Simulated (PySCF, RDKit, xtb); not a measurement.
**CHNaSi: from the formula to a structure**

Task: start from the formula CHNaSi, draw up candidate structures, narrow them down in stages, and characterise the one that lies lowest at 298.15 K.

The funnel: GFN2-xTB relaxations, single points with a density functional, relaxations at B3LYP-D4/def2-SVP, harmonic vibrations (at GFN2-xTB), and a last energy at a higher level. All values are calculated.

2 further runs of the same task are left out: 2 set aside as unsound or not needed.

## Step 1: Possible bonding patterns

A program enumerates the bonding patterns with one Lewis structure each (two rings at most, one unusual centre or charged pair), with their diastereomers. O–O, O–halogen and N–halogen bonds and N–N–N chains are not drawn. That gives 7 candidates.

```tsv
label	SMILES	spin
c060	[C+]1=[SiH][Na-]1	singlet
c073	[Na][CH]=[Si]	triplet
c255	[C+]#[SiH-][Na]	singlet
c379	C#[Si][Na]	singlet
c503	[Na][CH]=[Si]	singlet
c641	[CH]1=[Si+][Na-]1	singlet
c698	[Na][C]#[SiH]	singlet
```

Candidates are built by distance geometry, with a force field where one applies, in up to four conformers (letters a to d). 6 starts with atoms placed at random are added, to find patterns that the rules miss.

## Step 2: Cheap relaxation of all starts

All 14 starts are relaxed the same way. One of them, c698a (enumerated, embedded by distance geometry and UFF), in full:

start.xyz

```xyz
4
c698a
C     -0.723188    -1.400806     3.427136
Na    -1.685104    -0.945116     5.332655
Si    -0.033991    -1.724207     2.067096
H      0.636748    -1.958951     0.766986
```

Started as:

```sh
$ xtb start.xyz --gfn 2 --opt
```

The program printed, shortened:

```text
* xtb version 6.7.1
[...]
          :  # basis functions                  19          :
[...]
          :  # electrons                        10          :
[...]
          :  Hamiltonian                  GFN2-xTB          :
[...]
          :  net charge                          0          :
          :  unpaired electrons                  0          :
[...]
   *** convergence criteria satisfied after 21 iterations ***
[...]
   *** GEOMETRY OPTIMIZATION CONVERGED AFTER 17 ITERATIONS ***
[...]
   *** convergence criteria satisfied after 3 iterations ***
[...]
         ::                     SUMMARY                     ::
         :::::::::::::::::::::::::::::::::::::::::::::::::::::
         :: total energy              -4.422781885170 Eh    ::
         :: gradient norm              0.000638703969 Eh/a0 ::
         :: HOMO-LUMO gap              0.941444189808 eV    ::
         ::.................................................::
         :: SCC energy                -4.482785720974 Eh    ::
         :: -> isotropic ES            0.031242484007 Eh    ::
         :: -> anisotropic ES          0.006960266007 Eh    ::
         :: -> anisotropic XC         -0.017511449359 Eh    ::
         :: -> dispersion             -0.001748796992 Eh    ::
         :: repulsion energy           0.060003835804 Eh    ::
         :: add. restraining           0.000000000000 Eh    ::
         :: total charge               0.000000000001 e     ::
         :::::::::::::::::::::::::::::::::::::::::::::::::::::
[...]
         5        2.0000           -0.2435875              -6.6284 (HOMO)
         6                         -0.2089901              -5.6869 (LUMO)
[...]
          | TOTAL ENERGY               -4.422781885170 Eh   |
          | GRADIENT NORM               0.000638703969 Eh/α |
          | HOMO-LUMO GAP               0.941444189808 eV   |
           -------------------------------------------------
[...]
```

## Step 3: Distinct minima at GFN2-xTB

14 of the 14 relaxations converged; the search merged 10 into others by its test of bonds and energy. 4 distinct structures remain:

```tsv
label	start	SMILES after	spin	energy (kcal/mol)	note
c256	random and drawn	[CH]1[Na][Si]1 ‡	singlet	0.0	
c379a	drawn	C#[Si][Na]	singlet	6.2	
c060a	drawn	[Na][C][SiH] ‡	singlet	22.7	
c073a	drawn	[CH]1[Na][Si]1 ‡	triplet	40.7	bonds changed
```

‡ marks the bonded skeleton alone, with all bonds drawn single: no Lewis structure was assigned that passes a check against the bond lengths.

GFN2-xTB has no spin polarisation, so it can't rank spin states and is rough for open shells.

## Step 4: Single points on the low minima

A choice of the minima (the low ones first, few conformers of a pattern, up to a cap) and the lowest that fell apart get a single point at r2SCAN-D4/def2-SVP on the tight-binding geometry, and one at HF/STO-3G for comparison. Some singlets are also tried as triplets at the same geometry (label ending in t). The first, c256:

input.py

```python
from pyscf import gto, dft

mol = gto.M(
    atom='''
C    0.307706   0.296640   0.203931
Na   0.634966  -1.481500  -1.233091
Si  -0.425483   1.030280  -1.156777
H    0.461332   0.660980   1.215536
''',
    basis='def2-svp',
    max_memory=3720,
    verbose=3,
    spin=0,
)

ks = dft.RKS(mol)
ks.xc = 'r2scan'
ks = ks.density_fit(auxbasis='def2-universal-jkfit')
ks.max_cycle = 100
ks.disp = 'd4'
ks.conv_tol = 1e-09
ks.grids.level = 3
ks.kernel()
if not ks.converged:
    ks = ks.newton().run(ks.mo_coeff, ks.mo_occ)

etot = ks.e_tot
print('E(%s) = %.9f' % ('R2SCAN', etot))
```

Started as:

```sh
$ OMP_NUM_THREADS=2 python input.py
```

The program printed:

```text
converged SCF energy = -490.146868171975
E(R2SCAN) = -490.146868172
```

It took 2.6 s on 2 threads of Arm Neoverse V2, shared host; peak memory 0.26 GiB.

Relative energies in kcal/mol, each column from its lowest structure that stays in one piece:

```tsv
label	SMILES	spin	GFN2-xTB	HF/STO-3G	r2SCAN-D4/def2-SVP
c256	[CH]1[Na][Si]1 ‡	singlet	0.0	0.0	0.0
c379a	C#[Si][Na]	singlet	6.2	32.0	17.3
c073a	[CH]1[Na][Si]1 ‡	triplet	40.7	35.3	44.0
c060a	[Na][C][SiH] ‡	singlet	22.7	66.8	44.6
c379at	C#[Si][Na]	triplet	–	–	53.2
c060at	[Na][C][SiH] ‡	triplet	–	–	95.4
```

‡ marks the bonded skeleton alone, with all bonds drawn single: no Lewis structure was assigned that passes a check against the bond lengths.

## Step 5: Relaxing the best candidates

3 candidates are relaxed at B3LYP-D4/def2-SVP (chosen among the lowest in one piece, with other spins of them). The first, c256:

calc.py

```python
from pyscf import gto, dft
from pyscf.geomopt.geometric_solver import kernel as optimise

mol = gto.Mole()
mol.atom = 'C 0.307706 0.296640 0.203931; Na 0.634966 -1.481500 -1.233091; Si -0.425483 1.030280 -1.156777; H 0.461332 0.660980 1.215536'
mol.verbose = 3
mol.charge = 0
mol.basis = 'def2-svp'
mol.spin = 0
mol.max_memory = 3720
mol.build()

calc0 = dft.RKS(mol, xc='b3lyp')
calc0 = calc0.density_fit(auxbasis='def2-universal-jkfit')
calc0.conv_tol = 1e-09
calc0.grids.level = 3
calc0.disp = 'd4'
calc0.max_cycle = 100
converged, mol_eq = optimise(calc0, maxsteps=120, convergence_set='GAU')
print('converged:', converged)
print(mol_eq.tostring())

calc0.reset(mol_eq)
mol = mol_eq
calc0.kernel()
if not calc0.converged:
    calc0 = calc0.newton().run(calc0.mo_coeff, calc0.mo_occ)
e_final = calc0.e_tot
print('E(%s) = %.9f' % ('B3LYP', e_final))
```

Started as:

```sh
$ OMP_NUM_THREADS=2 python calc.py
```

The program printed:

```text
#|     Arguments passed to driver run_optimizer():      |#
convergence_set           GAU
maxiter                   120
----------------------------------------------------------
Custom engine selected.
Bonds will be generated from interatomic distances less than 1.20 times sum of covalent radii
Creating artificial bond to isolated atom: 2-1
12 internal coordinates being used (instead of 12 Cartesians)
Internal coordinate system (atoms numbered from 1):
Distance 1-3
Distance 1-4
Distance 1-2
Angle 3-1-4
Angle 2-1-4
Out-of-Plane 1-2-3-4
Translation-X 1-4
Translation-Y 1-4
Translation-Z 1-4
Rotation-A 1-4
Rotation-B 1-4
Rotation-C 1-4
> ===== Optimization Info: ====
> Job type: Energy minimization
> Maximum number of optimization cycles: 120
> Initial / maximum trust radius (Angstrom): 0.100 / 0.300
> Convergence Criteria:
> Will converge when all 5 criteria are reached:
>  |Delta-E| < 1.00e-06
>  RMS-Grad  < 3.00e-04
>  Max-Grad  < 4.50e-04
>  RMS-Disp  < 1.20e-03
>  Max-Disp  < 1.80e-03
> === End Optimization Info ===

Geometry optimization cycle 1
Cartesian coordinates (Angstrom)
 Atom        New coordinates             dX        dY        dZ
   C   0.307706   0.296640   0.203931    0.000000  0.000000 -0.000000
  Na   0.634966  -1.481500  -1.233091    0.000000  0.000000  0.000000
  Si  -0.425483   1.030280  -1.156777    0.000000  0.000000  0.000000
   H   0.461332   0.660980   1.215536    0.000000  0.000000  0.000000

WARN: Mole.unit (angstrom) is changed to Bohr

converged SCF energy = -490.264128851481
--------------- DFRKS_Scanner gradients ---------------
         x                y                z
0 C     0.0195423865    -0.0280195760     0.0244608017
1 Na    -0.0038950997     0.0090198215    -0.0000108617
2 Si    -0.0073959242     0.0083322144    -0.0125235554
3 H    -0.0082342538     0.0106571081    -0.0118944614
----------------------------------------------
cycle 1: E = -490.264128851  dE = -490.264  norm(grad) = 0.0496556
Step    0 : Gradient = 2.483e-02/4.202e-02 (rms/max) Energy = -490.2641288515
Hessian Eigenvalues: 2.30000e-02 5.00000e-02 5.00000e-02 ... 1.60000e-01 3.46050e-01 3.52631e-01

Geometry optimization cycle 2
Cartesian coordinates (Angstrom)
 Atom        New coordinates             dX        dY        dZ
   C   0.280436   0.322512   0.144633   -0.027270  0.025872 -0.059298
  Na   0.687074  -1.560131  -1.172444    0.052108 -0.078631  0.060647
  Si  -0.466156   1.142012  -1.130298   -0.040673  0.111732  0.026479
   H   0.476857   0.602196   1.187128    0.015525 -0.058784 -0.028408
converged SCF energy = -490.267902611802
--------------- DFRKS_Scanner gradients ---------------
         x                y                z
0 C     0.0104998634    -0.0208420886     0.0046995922
1 Na    -0.0007648070     0.0006694734    -0.0015358091
2 Si    -0.0033529016     0.0077812274     0.0001799879
3 H    -0.0064242468     0.0123792343    -0.0033428140
----------------------------------------------
cycle 2: E = -490.267902612  dE = -0.00377376  norm(grad) = 0.0291141
Step    1 : Displace = 9.598e-02/1.218e-01 (rms/max) Trust = 1.000e-01 (=) Grad = 1.456e-02/2.381e-02 (rms/max) E (change) = -490.2679026118 (-3.774e-03) Quality = 0.936
Hessian Eigenvalues: 2.30020e-02 4.99989e-02 5.00000e-02 ... 2.53298e-01 3.48423e-01 3.85632e-01

Geometry optimization cycle 3
Cartesian coordinates (Angstrom)
 Atom        New coordinates             dX        dY        dZ
   C   0.235344   0.398484   0.119648   -0.045092  0.075972 -0.024985
  Na   0.702733  -1.547270  -1.108812    0.015659  0.012860  0.063632
  Si  -0.482237   1.156347  -1.168382   -0.016081  0.014335 -0.038084
   H   0.524956   0.499871   1.186304    0.048100 -0.102325 -0.000824
converged SCF energy = -490.273082366884
--------------- DFRKS_Scanner gradients ---------------
         x                y                z
0 C    -0.0033097620    -0.0078978543    -0.0208718956
1 Na     0.0000159209    -0.0005071870    -0.0007101242
2 Si     0.0043656132    -0.0009795878     0.0126261123
3 H    -0.0010765554     0.0093564039     0.0089573567
----------------------------------------------
cycle 3: E = -490.273082367  dE = -0.00517976  norm(grad) = 0.0292934
Step    2 : Displace = 8.303e-02/1.148e-01 (rms/max) Trust = 1.414e-01 (+) Grad = 1.465e-02/2.256e-02 (rms/max) E (change) = -490.2730823669 (-5.180e-03) Quality = 1.484
Hessian Eigenvalues: 2.29645e-02 2.60282e-02 5.00000e-02 ... 2.50368e-01 3.49797e-01 4.66091e-01

Geometry optimization cycle 4
Cartesian coordinates (Angstrom)
 Atom        New coordinates             dX        dY        dZ
   C   0.206961   0.516863   0.119840   -0.028382  0.118379  0.000192
  Na   0.711858  -1.507252  -1.009730    0.009126  0.040019  0.099082
  Si  -0.507398   1.164592  -1.225766   -0.025161  0.008245 -0.057384
   H   0.570679   0.336107   1.143550    0.045723 -0.163764 -0.042754
converged SCF energy = -490.276530806864
--------------- DFRKS_Scanner gradients ---------------
         x                y                z
0 C    -0.0039937908     0.0041464495    -0.0121789150
1 Na     0.0006896361    -0.0016414633     0.0002658940
2 Si     0.0022789223    -0.0015155905     0.0067286129
3 H     0.0010455054    -0.0009833802     0.0052175009
----------------------------------------------
cycle 4: E = -490.276530807  dE = -0.00344844  norm(grad) = 0.0163327
Step    3 : Displace = 1.235e-01/1.770e-01 (rms/max) Trust = 2.000e-01 (+) Grad = 8.166e-03/1.347e-02 (rms/max) E (change) = -490.2765308069 (-3.448e-03) Quality = 1.052
Hessian Eigenvalues: 2.19499e-02 2.98126e-02 5.00000e-02 ... 2.44964e-01 3.49802e-01 4.22881e-01

Geometry optimization cycle 5
Cartesian coordinates (Angstrom)
 Atom        New coordinates             dX        dY        dZ
   C   0.142408   0.500688   0.165513   -0.064553 -0.016174  0.045673
  Na   0.704055  -1.466139  -1.034454   -0.007803  0.041112 -0.024724
  Si  -0.476497   1.117586  -1.249737    0.030901 -0.047006 -0.023972
   H   0.610941   0.357928   1.144879    0.040261  0.021821  0.001329
converged SCF energy = -490.276330750649
--------------- DFRKS_Scanner gradients ---------------
         x                y                z
0 C    -0.0054978806    -0.0005178930    -0.0000379280
1 Na    -0.0002196334     0.0014325760     0.0001158166
2 Si     0.0024196172    -0.0010146092    -0.0000081354
3 H     0.0032945527     0.0000804343    -0.0000347483
----------------------------------------------
cycle 5: E = -490.276330751  dE = 0.000200056  norm(grad) = 0.0070962
Step    4 : Displace = 6.011e-02/7.890e-02 (rms/max) Trust = 2.828e-01 (+) Grad = 3.548e-03/5.522e-03 (rms/max) E (change) = -490.2763307506 (+2.001e-04) Quality = -0.810
Hessian Eigenvalues: 2.83238e-02 4.99841e-02 5.00000e-02 ... 2.93148e-01 3.40115e-01 3.52264e-01

Geometry optimization cycle 6
Cartesian coordinates (Angstrom)
 Atom        New coordinates             dX        dY        dZ
   C   0.175118   0.505235   0.144266    0.032711  0.004546 -0.021247
  Na   0.709393  -1.489518  -1.022216    0.005338 -0.023379  0.012238
  Si  -0.494347   1.146041  -1.239423   -0.017850  0.028455  0.010315
   H   0.590728   0.348363   1.143387   -0.020213 -0.009565 -0.001492
converged SCF energy = -490.276717300116
--------------- DFRKS_Scanner gradients ---------------
         x                y                z
0 C    -0.0016167158    -0.0008154201     0.0006366758
1 Na     0.0003669951    -0.0003671214     0.0002170907
2 Si     0.0001692065     0.0009883084    -0.0005942259
3 H     0.0010931930     0.0001773679    -0.0002143168
----------------------------------------------
cycle 6: E = -490.2767173  dE = -0.000386549  norm(grad) = 0.00257519
Step    5 : Displace = 3.139e-02/3.838e-02 (rms/max) Trust = 3.005e-02 (-) Grad = 1.288e-03/1.919e-03 (rms/max) E (change) = -490.2767173001 (-3.865e-04) Quality = 0.648
Hessian Eigenvalues: 2.83735e-02 4.99839e-02 5.00000e-02 ... 2.87146e-01 3.49397e-01 5.58491e-01

Geometry optimization cycle 7
Cartesian coordinates (Angstrom)
 Atom        New coordinates             dX        dY        dZ
   C   0.197073   0.515929   0.147729    0.021955  0.010694  0.003463
  Na   0.694413  -1.477399  -1.036602   -0.014980  0.012119 -0.014386
  Si  -0.489672   1.118268  -1.245577    0.004675 -0.027772 -0.006154
   H   0.577696   0.353936   1.157621   -0.013032  0.005573  0.014234
converged SCF energy = -490.276775174259
--------------- DFRKS_Scanner gradients ---------------
         x                y                z
0 C     0.0009664115    -0.0006785144     0.0022887761
1 Na    -0.0003562007     0.0009572135     0.0001756421
2 Si    -0.0003331853    -0.0001783117    -0.0013731890
3 H    -0.0002546137    -0.0001028979    -0.0010572770
----------------------------------------------
cycle 7: E = -490.276775174  dE = -5.78741e-05  norm(grad) = 0.00330583
Step    6 : Displace = 2.444e-02/2.845e-02 (rms/max) Trust = 3.005e-02 (=) Grad = 1.653e-03/2.575e-03 (rms/max) E (change) = -490.2767751743 (-5.787e-05) Quality = 0.690
Hessian Eigenvalues: 2.82300e-02 4.99560e-02 4.99992e-02 ... 2.73971e-01 3.48877e-01 5.50423e-01

Geometry optimization cycle 8
Cartesian coordinates (Angstrom)
 Atom        New coordinates             dX        dY        dZ
   C   0.192681   0.512831   0.143766   -0.004392 -0.003098 -0.003963
  Na   0.699229  -1.484486  -1.033836    0.004816 -0.007087  0.002766
  Si  -0.491902   1.128495  -1.241706   -0.002229  0.010227  0.003872
   H   0.579106   0.354079   1.154235    0.001410  0.000143 -0.003387
converged SCF energy = -490.276793625579
--------------- DFRKS_Scanner gradients ---------------
         x                y                z
0 C    -0.0007048563     0.0000967413    -0.0008460534
1 Na    -0.0000449520     0.0002503364     0.0001171261
2 Si     0.0004413396    -0.0003056005     0.0005427957
3 H     0.0003310348    -0.0000469004     0.0002246981
----------------------------------------------
cycle 8: E = -490.276793626  dE = -1.84513e-05  norm(grad) = 0.0014302
Step    7 : Displace = 8.095e-03/1.076e-02 (rms/max) Trust = 3.005e-02 (=) Grad = 7.151e-04/1.105e-03 (rms/max) E (change) = -490.2767936256 (-1.845e-05) Quality = 0.865
Hessian Eigenvalues: 2.78888e-02 4.99122e-02 4.99997e-02 ... 3.20003e-01 3.49353e-01 5.07677e-01

Geometry optimization cycle 9
Cartesian coordinates (Angstrom)
 Atom        New coordinates             dX        dY        dZ
   C   0.194476   0.513238   0.143301    0.001795  0.000407 -0.000465
  Na   0.698726  -1.485578  -1.035286   -0.000503 -0.001092 -0.001450
  Si  -0.492583   1.128619  -1.242104   -0.000681  0.000123 -0.000398
   H   0.577437   0.354857   1.154782   -0.001669  0.000778  0.000547
converged SCF energy = -490.276796675627
--------------- DFRKS_Scanner gradients ---------------
         x                y                z
0 C    -0.0002070669    -0.0001058337    -0.0001193597
1 Na    -0.0000287880     0.0001560268     0.0000763578
2 Si     0.0001091387    -0.0000488078     0.0000334541
3 H     0.0001500555    -0.0000064970     0.0000470620
----------------------------------------------
cycle 9: E = -490.276796676  dE = -3.05005e-06  norm(grad) = 0.000373516
Step    8 : Displace = 1.598e-03/2.059e-03 (rms/max) Trust = 4.250e-02 (+) Grad = 1.868e-04/2.614e-04 (rms/max) E (change) = -490.2767966756 (-3.050e-06) Quality = 1.417
Hessian Eigenvalues: 2.77111e-02 4.74860e-02 4.99992e-02 ... 3.34768e-01 3.43931e-01 4.08872e-01

Geometry optimization cycle 10
Cartesian coordinates (Angstrom)
 Atom        New coordinates             dX        dY        dZ
   C   0.196409   0.514447   0.142141    0.001933  0.001210 -0.001160
  Na   0.697890  -1.486730  -1.037141   -0.000836 -0.001152 -0.001855
  Si  -0.493382   1.128462  -1.242590   -0.000800 -0.000157 -0.000486
   H   0.575094   0.355398   1.154993   -0.002343  0.000541  0.000211
converged SCF energy = -490.276797709965
--------------- DFRKS_Scanner gradients ---------------
         x                y                z
0 C     0.0000231786     0.0000109667    -0.0000406419
1 Na    -0.0000090228     0.0000336337     0.0000228690
2 Si     0.0000117485    -0.0000334126     0.0000373677
3 H    -0.0000018466    -0.0000154083     0.0000165483
----------------------------------------------
cycle 10: E = -490.27679771  dE = -1.03434e-06  norm(grad) = 8.49138e-05
Step    9 : Displace = 1.906e-03/2.669e-03 (rms/max) Trust = 6.011e-02 (+) Grad = 4.246e-05/5.149e-05 (rms/max) E (change) = -490.2767977100 (-1.034e-06) Quality = 0.965
Hessian Eigenvalues: 2.69893e-02 4.26012e-02 4.99994e-02 ... 3.36843e-01 3.48228e-01 4.06451e-01

Geometry optimization cycle 11
Cartesian coordinates (Angstrom)
 Atom        New coordinates             dX        dY        dZ
   C   0.195932   0.514292   0.141724   -0.000477 -0.000155 -0.000417
  Na   0.697847  -1.487015  -1.037605   -0.000043 -0.000286 -0.000465
  Si  -0.493673   1.128884  -1.242957   -0.000291  0.000421 -0.000368
   H   0.574786   0.355620   1.154544   -0.000308  0.000222 -0.000448
converged SCF energy = -490.276797729305
--------------- DFRKS_Scanner gradients ---------------
         x                y                z
0 C     0.0000402024    -0.0000247306     0.0000366275
1 Na     0.0000041603     0.0000009993     0.0000152330
2 Si    -0.0000168610     0.0000163417    -0.0000118180
3 H    -0.0000034648     0.0000029337    -0.0000037615
----------------------------------------------
cycle 11: E = -490.276797729  dE = -1.93403e-08  norm(grad) = 6.74205e-05
Step   10 : Displace = 3.195e-04/3.977e-04 (rms/max) Trust = 8.500e-02 (+) Grad = 3.371e-05/5.974e-05 (rms/max) E (change) = -490.2767977293 (-1.934e-08) Quality = 0.358
Hessian Eigenvalues: 2.69893e-02 4.26012e-02 4.99994e-02 ... 3.36843e-01 3.48228e-01 4.06451e-01
Converged! =D

converged: True
C           0.19593225        0.51429220        0.14172389
Na          0.69784749       -1.48701537       -1.03760545
Si         -0.49367290        1.12888362       -1.24295719
H           0.57478621        0.35561983        1.15454440
converged SCF energy = -490.276797729358
E(B3LYP) = -490.276797729
```

It took 14 s on 2 threads of Arm Neoverse V2, shared host; peak memory 0.51 GiB.

Energy change by step (eV): 0.0000, -0.1027, -0.2436, -0.3375, -0.3320, -0.3425, -0.3441, -0.3446, -0.3447, -0.3447, -0.3447.

After the run. Bond lengths: C1–Na2 2.377 Å, C1–Si3 1.665 Å, Na2–Si3 2.882 Å, C1–H4 1.093 Å. Angles: C1–Na2–Si3 35.3°, Na2–C1–Si3 89.2°, C1–Si3–Na2 55.5°, Na2–C1–H4 105.3°, Si3–C1–H4 165.5°.

## Step 6: Ranking at B3LYP-D4/def2-SVP

```tsv
label	spin	r2SCAN-D4/def2-SVP (kcal/mol)	B3LYP-D4/def2-SVP, relaxed (kcal/mol)	time	note
c256	singlet	0.0	0.0	14 s	
c379a	singlet	17.3	0.0	20 s	same minimum as c256
c073a	triplet	44.0	54.0	27 s
```

c256: Bond lengths: C1–Na2 2.377 Å, C1–Si3 1.665 Å, Na2–Si3 2.882 Å, C1–H4 1.093 Å. Angles: C1–Na2–Si3 35.3°, Na2–C1–Si3 89.2°, C1–Si3–Na2 55.5°, Na2–C1–H4 105.3°, Si3–C1–H4 165.5°.

c379a: Bond lengths: C1–Na2 2.377 Å, C1–Si3 1.665 Å, Na2–Si3 2.881 Å, C1–H4 1.093 Å. Angles: C1–Na2–Si3 35.3°, Na2–C1–Si3 89.1°, C1–Si3–Na2 55.6°, Na2–C1–H4 105.5°, Si3–C1–H4 165.4°.

c073a: Bond lengths: C1–Na2 2.340 Å, C1–Si3 1.797 Å, Na2–Si3 2.800 Å, C1–H4 1.107 Å. Angles: C1–Na2–Si3 39.7°, Na2–C1–Si3 84.1°, C1–Si3–Na2 56.2°, Na2–C1–H4 156.3°, Si3–C1–H4 119.6°.

(Continued in part 2 of 3.)
